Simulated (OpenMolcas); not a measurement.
# triplet [SiH3]−: a chain of runs

We compute the energy (UHF/STO-3G), then the energy (CASSCF(2,2)/STO-3G), then a single-point energy (CASPT2(2,2)/STO-3G), then a single-point energy (SC-NEVPT2(2,2)/STO-3G), then a single-point energy (MRCI(2,2)/STO-3G) of triplet [SiH3]−. 

The results are computed with OpenMolcas 26.06.

**1. The molecule**

[SiH3]− has 4 atoms, charge -1, and is taken as a triplet. As SMILES of the parent species, `[SiH3-]`. The coordinates come from a PBE0-D4/def2-TZVPD relaxation. That shape belongs to the parent species and isn't relaxed for this state.

Bond lengths: Si1–H2 1.546 Å, Si1–H3 1.546 Å, Si1–H4 1.546 Å. Angles: H2–Si1–H3 94.1°, H2–Si1–H4 94.1°, H3–Si1–H4 94.1°.

**2. A single-point energy at UHF/STO-3G (run 1)**

The input, step1.inp:

```
* H3Si Hartree-Fock
>>> EXPORT MOLCAS_PRINT=2

&GATEWAY
 BasLib=$CurrDir
 Coord
 4
 angstrom
 Si       0.539700      -0.050700      -0.300900
 H        0.426600       0.622300       1.085900
 H       -0.298500      -1.283700       0.106800
 H       -0.667800       0.712200      -0.891800
 Basis=STO-3G
 Group=NoSym

&SEWARD

&SCF
 UHF
 Charge=-1
 Spin=3
 Scramble=0.25
 PrOrbitals=1 1
```

The basis set STO-3G is read from a file made from the Basis Set Exchange's data (not shown).

On the command line:

```console
$ export MOLCAS_MEM=1860
$ pymolcas step1.inp > step1.log
```

The log of the run, shortened:

```text
--- Start Module: gateway ---
[...]
--- Stop Module: gateway /rc=_RC_ALL_IS_WELL_ ---
--- Start Module: seward ---
[...]
      Basis functions           12
--- Stop Module: seward /rc=_RC_ALL_IS_WELL_ ---
--- Start Module: scf ---
[...]
       Convergence after  26 Iterations
[...]
::    Total SCF energy                               -286.7916472690
[...]
      Total spin, S                                     1.0040797557
[...]
      Total electronic charge=   18.000000
      Total            charge=   -1.000000
[...]
      Dipole Moment (debye):
      Origin of the operator (angstrom)=    0.4695   -0.0441   -0.2618
                   X=  2.6861E+00               Y= -1.0390E-02               Z= -1.9708E+00           Total=  3.3316E+00
      Center of Charge (angstrom)
[...]
--- Stop Module: scf /rc=_RC_ALL_IS_WELL_ ---
[...]
```

It took 2 s on 1 thread of Arm Neoverse V1, shared host; peak memory 0.37 GiB.

**3. The energy at CASSCF(2,2)/STO-3G (run 2)**

The input, step2.inp:

```
&gateway
 baslib
 $CurrDir
 coord
 4
 angstrom
 Si       0.539700      -0.050700      -0.300900
 H        0.426600       0.622300       1.085900
 H       -0.298500      -1.283700       0.106800
 H       -0.667800       0.712200      -0.891800
 basis
 STO-3G
 group
 NoSym

&seward

&rasscf
 fileorb
 $CurrDir/step1.UnaOrb
 spin
 3
 nactel
 2 0 0
 inactive
 8
 ras2
 2
 orblisting
 Nothing
 orbappear
 Compact
```

The basis set STO-3G is read from a file made from the Basis Set Exchange's data (not shown).

On the command line:

```console
$ export MOLCAS_MEM=1860
$ pymolcas step2.inp > step2.log
```

The log of the run, shortened:

```text
--- Start Module: gateway ---
[...]
--- Stop Module: gateway /rc=_RC_ALL_IS_WELL_ ---
--- Start Module: seward ---
[...]
      Basis functions           12
--- Stop Module: seward /rc=_RC_ALL_IS_WELL_ ---
--- Start Module: rasscf ---
[...]
      Number of active orbitals                  2
[...]
      Spin quantum number                      1.0
[...]
      Active orbitals                            2
[...]
      Number of CSFs                             1
[...]
      Number of root(s) required                 1
[...]
      Convergence after  9 iterations
[...]
      printout of CI-coefficients larger than  0.05 for root  1
      energy=    -286.788526
      conf/sym  11     Coeff  Weight
             1  uu   1.00000 1.00000
      Natural orbitals and occupation numbers for root  1
      sym 1:   1.000000   1.000000
      ************************************************************************************************************************
      *                                                    Final results                                                     *
[...]
::    RASSCF root number  1 Total energy:   -286.78852611
[...]
      Total electronic charge=   18.000000
      Total            charge=   -1.000000
[...]
      Dipole Moment (debye):
      Origin of the operator (angstrom)=    0.4695   -0.0441   -0.2618
                   X=  2.7245E+00               Y= -4.6434E-03               Z= -2.0109E+00           Total=  3.3863E+00
      Center of Charge (angstrom)
[...]
--- Stop Module: rasscf /rc=_RC_ALL_IS_WELL_ ---
[...]
```

It took 1.8 s on 1 thread of Arm Neoverse V1, shared host; peak memory 0.37 GiB.

**4. A single-point energy at CASPT2(2,2)/STO-3G (run 3)**

The input, step3.inp:

```
* H3Si CASPT2

&GATEWAY
 BasLib=$CurrDir
 Coord
 4
 angstrom
 Si       0.539700      -0.050700      -0.300900
 H        0.426600       0.622300       1.085900
 H       -0.298500      -1.283700       0.106800
 H       -0.667800       0.712200      -0.891800
 Basis=STO-3G
 Group=NoSym

&SEWARD

&RASSCF
 FileOrb=$CurrDir/step2.RasOrb
 Spin=3
 Nactel=2 0 0
 Inactive=8
 Ras2=2
 OrbListing=Nothing
 OrbAppear=Compact

&CASPT2
 Imaginary=0.1
 Frozen=5
```

The basis set STO-3G is read from a file made from the Basis Set Exchange's data (not shown).

On the command line:

```console
$ export MOLCAS_MEM=1860
$ pymolcas step3.inp > step3.log
```

The log of the run, shortened:

```text
--- Start Module: gateway ---
[...]
--- Stop Module: gateway /rc=_RC_ALL_IS_WELL_ ---
[...]
      Basis functions           12
[...]
--- Start Module: rasscf ---
[...]
      Number of active orbitals                  2
[...]
      Spin quantum number                      1.0
[...]
      Active orbitals                            2
[...]
      Number of CSFs                             1
[...]
      Number of root(s) required                 1
[...]
      Convergence after  4 iterations
[...]
      printout of CI-coefficients larger than  0.05 for root  1
      energy=    -286.788526
      conf/sym  11     Coeff  Weight
             1  uu   1.00000 1.00000
      Natural orbitals and occupation numbers for root  1
      sym 1:   1.000000   1.000000
      ************************************************************************************************************************
      *                                                    Final results                                                     *
[...]
::    RASSCF root number  1 Total energy:   -286.78852611
[...]
      Total electronic charge=   18.000000
      Total            charge=   -1.000000
[...]
      Dipole Moment (debye):
      Origin of the operator (angstrom)=    0.4695   -0.0441   -0.2618
                   X=  2.7245E+00               Y= -4.6611E-03               Z= -2.0109E+00           Total=  3.3863E+00
      Center of Charge (angstrom)
[...]
--- Stop Module: rasscf /rc=_RC_ALL_IS_WELL_ ---
--- Start Module: caspt2 ---
[...]
 ###    WARNING: User changed nr of frozen orbitals.                         ###
 ###############################################################################
[...]
      E2 (Variational):          -0.0311518860
      Total energy:            -286.8196779924
[...]
      Reference weight:           0.98150
[...]
::    CASPT2 Root  1     Total energy:   -286.81967799
[...]
--- Stop Module: caspt2 /rc=_RC_ALL_IS_WELL_ ---
[...]
```

Run time: 1.8 s. Hardware: 1 thread of Arm Neoverse V1, shared host; peak memory 0.37 GiB.

(Part 1 of 2 ends here.)
